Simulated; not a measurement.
The gradient vanishes at this geometry of [C2H3]+ (point group C2v).

```xyz
5

C      0.7503    -0.1157     0.0273
C     -0.4817     0.0747    -0.0176
H      1.8191    -0.2811     0.0663
H     -0.9031     1.0900     0.0177
H     -1.1847    -0.7678    -0.0939
```
Charge +1, spin multiplicity 1.

Task: Is this stationary point a minimum or a saddle point for CAM-B3LYP/def2-TZVP, unrestricted? Give the evidence from the Hessian.

Result: Minimum. Vibrational wavenumbers (cm⁻¹): 276, 682, 872, 1087, 1188, 1805, 3022, 3080, 3294. No other multiplicity that converged ends lower. At this point <S²> = 0.00.
